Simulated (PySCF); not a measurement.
# One shape, several levels: C2H8N2 (ethylenediamine)

Wanted: a comparison of 5 runs (HF/3-21G, HF/def2-SVP, B3LYP/6-31G*, M06-2X/cc-pVDZ, r2SCAN/def2-TZVP) of C2H8N2 (ethylenediamine). 

Program for the calculation: PySCF 2.14.0.

**1. The structure to begin with**

C2H8N2 has 12 atoms, charge 0, and is taken as a singlet. SMILES: `NCCN`. The coordinates come from a PBE0-D4/def2-TZVP relaxation. This is one conformer, not always the lowest.

Bond lengths: N1–C2 1.455 Å, C2–C3 1.521 Å, C3–N4 1.452 Å, N1–H5 1.012 Å, N1–H6 1.011 Å, C2–H7 1.095 Å, C2–H8 1.104 Å, C3–H9 1.094 Å, C3–H10 1.095 Å, N4–H11 1.012 Å, N4–H12 1.013 Å. Some angles: N1–C2–C3 110.9°, C2–C3–N4 115.9°, N1–C2–H7 108.1°, N1–C2–H8 113.5°, C3–C2–H7 108.6°, C3–C2–H8 108.9°, C2–N1–H5 110.3°, C2–N1–H6 110.8°, C2–C3–H9 108.6°, C2–C3–H10 108.8°.

**2. Energy and forces at HF/3-21G (run 1)**

File calc.py:

```python
from pyscf import gto, scf

mol = gto.Mole()
mol.atom = '''
N   -0.762330   1.126470  -0.710250
C   -0.316710   0.591710   0.567210
C    0.884280  -0.323240   0.382180
N    0.675320  -1.480980  -0.468460
H   -1.212530   0.402560  -1.256520
H   -1.451020   1.854790  -0.574690
H   -0.020290   1.431720   1.203730
H   -1.103200   0.042220   1.112870
H    1.705110   0.259400  -0.045830
H    1.217770  -0.672340   1.365160
H    0.496030  -1.198660  -1.423440
H   -0.112430  -2.033650  -0.151960
'''
mol.basis = '3-21g'
mol.verbose = 4
mol.max_memory = 1860
mol.build()

mf = scf.RHF(mol)
mf.conv_tol = 1e-10
mf.kernel()
if not mf.converged:
    mf = mf.newton().run(mf.mo_coeff, mf.mo_occ)

energy = mf.e_tot
print('E(%s) = %.9f' % ('HF', energy))
grad = mf.nuc_grad_method().kernel()
dip = mf.dip_moment()
pop, q = mf.mulliken_pop()
```

Started as:

```sh
$ OMP_NUM_THREADS=1 python calc.py
```

The log of the run:

```text
PySCF version 2.14.0

[... 66 lines left out ...]
converged SCF energy = -188.211296035555
[... 12 lines left out ...]
Dipole moment(X, Y, Z, Debye): -2.65750,  0.45438,  0.64329
[... 26 lines left out ...]
pop of  2 C 3py           0.32428
pop of  2 C 3pz           0.47019
pop of  3 N 1s            1.98765
pop of  3 N 2s            0.36504
pop of  3 N 3s            1.34094
pop of  3 N 2px           0.68429
pop of  3 N 2py           0.59812
pop of  3 N 2pz           0.53695
pop of  3 N 3px           0.90727
pop of  3 N 3py           0.74364
pop of  3 N 3pz           0.60691
pop of  4 H 1s            0.45992
pop of  4 H 2s            0.26151
pop of  5 H 1s            0.45712
pop of  5 H 2s            0.24970
pop of  6 H 1s            0.47429
pop of  6 H 2s            0.31443
pop of  7 H 1s            0.47640
pop of  7 H 2s            0.36218
pop of  8 H 1s            0.47206
pop of  8 H 2s            0.29860
pop of  9 H 1s            0.47574
pop of  9 H 2s            0.32011
pop of  10 H 1s           0.45628
pop of  10 H 2s           0.25003
pop of  11 H 1s           0.45790
pop of  11 H 2s           0.26208
 ** Mulliken atomic charges  **
charge of    0N =     -0.77019
charge of    1C =     -0.22578
charge of    2C =     -0.18486
charge of    3N =     -0.77080
charge of    4H =      0.27856
charge of    5H =      0.29318
charge of    6H =      0.21128
charge of    7H =      0.16142
charge of    8H =      0.22934
charge of    9H =      0.20415
charge of   10H =      0.29369
charge of   11H =      0.28001
```

Run time: 2.2 s. Hardware: 1 thread of Intel Xeon Platinum 8259CL at 2.50GHz (Skylake/Cascade Lake), shared host; peak memory 0.12 GiB.

**3. Energy and forces at HF/def2-SVP (run 2)**

File calc.py:

```python
from pyscf import gto

system = gto.M(
    atom='''
N   -0.762330   1.126470  -0.710250
C   -0.316710   0.591710   0.567210
C    0.884280  -0.323240   0.382180
N    0.675320  -1.480980  -0.468460
H   -1.212530   0.402560  -1.256520
H   -1.451020   1.854790  -0.574690
H   -0.020290   1.431720   1.203730
H   -1.103200   0.042220   1.112870
H    1.705110   0.259400  -0.045830
H    1.217770  -0.672340   1.365160
H    0.496030  -1.198660  -1.423440
H   -0.112430  -2.033650  -0.151960
''',
    max_memory=1860,
    verbose=3,
    basis='def2-svp',
    charge=0,
)

myscf = system.RHF()
myscf.conv_tol = 1e-10
myscf.kernel()
if not myscf.converged:
    myscf = myscf.newton().run(myscf.mo_coeff, myscf.mo_occ)

energy = myscf.e_tot
print(f'total energy: {energy:.8f} hartree')
grad = myscf.nuc_grad_method().kernel()
dip = myscf.dip_moment()
pop, q = myscf.mulliken_pop()
```

Started as:

```sh
$ OMP_NUM_THREADS=1 python calc.py
```

The log of the run:

```text
converged SCF energy = -189.136146093336
total energy: -189.13614609 hartree
[... 8 lines left out ...]
Dipole moment(X, Y, Z, Debye): -2.31019,  0.35028,  0.47484
[... 70 lines left out ...]
pop of  6 H 2py           0.01177
pop of  6 H 2pz           0.00720
pop of  7 H 1s            0.77540
pop of  7 H 2s            0.20421
pop of  7 H 2px           0.00996
pop of  7 H 2py           0.00676
pop of  7 H 2pz           0.00585
pop of  8 H 1s            0.76672
pop of  8 H 2s            0.17915
pop of  8 H 2px           0.01130
pop of  8 H 2py           0.00680
pop of  8 H 2pz           0.00531
pop of  9 H 1s            0.77136
pop of  9 H 2s            0.18251
pop of  9 H 2px           0.00499
pop of  9 H 2py           0.00400
pop of  9 H 2pz           0.01438
pop of  10 H 1s           0.72950
pop of  10 H 2s           0.10732
pop of  10 H 2px          0.01202
pop of  10 H 2py          0.00961
pop of  10 H 2pz          0.02639
pop of  11 H 1s           0.73361
pop of  11 H 2s           0.11300
pop of  11 H 2px          0.02099
pop of  11 H 2py          0.01697
pop of  11 H 2pz          0.00974
 ** Mulliken atomic charges  **
charge of    0N =     -0.37057
charge of    1C =      0.10081
charge of    2C =      0.14377
charge of    3N =     -0.38297
charge of    4H =      0.10077
charge of    5H =      0.11553
charge of    6H =      0.02053
charge of    7H =     -0.00219
charge of    8H =      0.03072
charge of    9H =      0.02276
charge of   10H =      0.11515
charge of   11H =      0.10568
```

It took 14 s on 1 thread of Intel Xeon Platinum 8259CL at 2.50GHz (Skylake/Cascade Lake), shared host; peak memory 0.2 GiB.

Runs 3 to 4 aren't shown in full; the table further down has their settings and results.

**4. Energy and gradient at r2SCAN/def2-TZVP (run 5)**

File geometry.xyz:

```xyz
12

N     -0.762330     1.126470    -0.710250
C     -0.316710     0.591710     0.567210
C      0.884280    -0.323240     0.382180
N      0.675320    -1.480980    -0.468460
H     -1.212530     0.402560    -1.256520
H     -1.451020     1.854790    -0.574690
H     -0.020290     1.431720     1.203730
H     -1.103200     0.042220     1.112870
H      1.705110     0.259400    -0.045830
H      1.217770    -0.672340     1.365160
H      0.496030    -1.198660    -1.423440
H     -0.112430    -2.033650    -0.151960
```

File job.py:

```python
import pyscf.grad
from pyscf import gto, dft

mol = gto.M(
    atom='geometry.xyz',
    basis='def2-tzvp',
    max_memory=1860,
    spin=0,
    verbose=4,
)

calc0 = dft.RKS(mol, xc='r2scan')
calc0.conv_tol = 1e-10
calc0.grids.level = 5
calc0.kernel()
if not calc0.converged:
    calc0 = calc0.newton().run(calc0.mo_coeff, calc0.mo_occ)

etot = calc0.e_tot
print('Final energy', etot)
grad = calc0.Gradients().kernel()
calc0.analyze()
```

Started as:

```sh
$ OMP_NUM_THREADS=1 python job.py
```

The log of the run:

```text
PySCF version 2.14.0

[... 101 lines left out ...]
Nuclear Repulsion Energy =             134.761907486830552
[... 17 lines left out ...]
MO #12  energy= -0.407495847613857 occ= 2
[... 15 lines left out ...]
MO #28  energy= 0.216906108188624  occ= 0
[... 15 lines left out ...]
MO #44  energy= 0.501348957787703  occ= 0
[... 15 lines left out ...]
MO #60  energy= 1.09550868897611   occ= 0
[... 15 lines left out ...]
MO #76  energy= 1.65216585482546   occ= 0
[... 15 lines left out ...]
MO #92  energy= 2.1051678494645    occ= 0
[... 15 lines left out ...]
MO #108 energy= 2.71366771468513   occ= 0
[... 15 lines left out ...]
MO #124 energy= 3.29963160263006   occ= 0
[... 15 lines left out ...]
MO #140 energy= 4.18160807622548   occ= 0
[... 15 lines left out ...]
MO #156 energy= 5.07687381171057   occ= 0
[... 15 lines left out ...]
MO #172 energy= 31.9782861075946   occ= 0
[... 148 lines left out ...]
pop of  7 H 2py           0.00023
pop of  7 H 2pz           0.00035
pop of  8 H 1s            0.87787
pop of  8 H 2s            0.00523
pop of  8 H 3s            0.00251
pop of  8 H 2px           0.00045
pop of  8 H 2py           0.00026
pop of  8 H 2pz           0.00024
pop of  9 H 1s            0.88608
pop of  9 H 2s            0.00443
pop of  9 H 3s            0.00233
pop of  9 H 2px           0.00021
pop of  9 H 2py           0.00024
pop of  9 H 2pz           0.00057
pop of  10 H 1s           0.77094
pop of  10 H 2s           0.00564
pop of  10 H 3s           0.00363
pop of  10 H 2px          0.00156
pop of  10 H 2py          0.00073
pop of  10 H 2pz          0.00075
pop of  11 H 1s           0.77716
pop of  11 H 2s           0.00503
pop of  11 H 3s           0.00356
pop of  11 H 2px          0.00148
pop of  11 H 2py          0.00131
pop of  11 H 2pz          0.00025
 ** Mulliken atomic charges  **
charge of    0N =     -0.52863
charge of    1C =     -0.11102
charge of    2C =     -0.10044
charge of    3N =     -0.51905
charge of    4H =      0.20986
charge of    5H =      0.22192
charge of    6H =      0.10775
charge of    7H =      0.07207
charge of    8H =      0.11342
charge of    9H =      0.10615
charge of   10H =      0.21675
charge of   11H =      0.21121
Dipole moment(X, Y, Z, Debye): -2.14735,  0.31551,  0.41170
```

Run time: 2.9 min. Hardware: 1 thread of Intel Xeon Platinum 8259CL at 2.50GHz (Skylake/Cascade Lake), shared host; peak memory 2.3 GiB.

**5. The series**

| run | level | integration grid | energy (Eh) | dipole moment (D) | HOMO energy (eV) | LUMO energy (eV) | wall time |
| --- | --- | --- | --- | --- | --- | --- | --- |
| 1 | HF/3-21G | – | -188.211296 | 2.77 | -9.82 | 6.67 | 2.2 s |
| 2 | HF/def2-SVP | – | -189.136146 | 2.38 | -10.20 | 4.57 | 14 s |
| 3 | B3LYP/6-31G* (spherical functions) | 5 | -190.506226 | 2.35 | -6.01 | 1.87 | 31 s |
| 4 | M06-2X/cc-pVDZ | 5 | -190.430798 | 2.13 | -7.76 | 2.43 | 65 s |
| 5 | r2SCAN/def2-TZVP | 5 | -190.477163 | 2.21 | -5.47 | 0.74 | 2.9 min |

**6. Results**

| quantity | value |
| --- | --- |
| run 5: total energy | -190.47716 Eh |
| run 5: dipole moment | 2.21 D |
| run 5: HOMO energy | -5.47 eV |
| run 5: LUMO energy | 0.74 eV |
| run 5: HOMO–LUMO gap | 6.21 eV |
| run 5: largest force on an atom | 0.229 eV/Å |

What this shows: The dipole moment (its size) runs from 2.13 D (M06-2X/cc-pVDZ) to 2.77 D (HF/3-21G). The two ends differ in method and basis. The HOMO–LUMO gap runs from 6.21 eV (r2SCAN/def2-TZVP) to 16.49 eV (HF/3-21G). Totals of different functionals can't be ranked against each other. All runs together took 4.7 min, the longest 2.9 min.
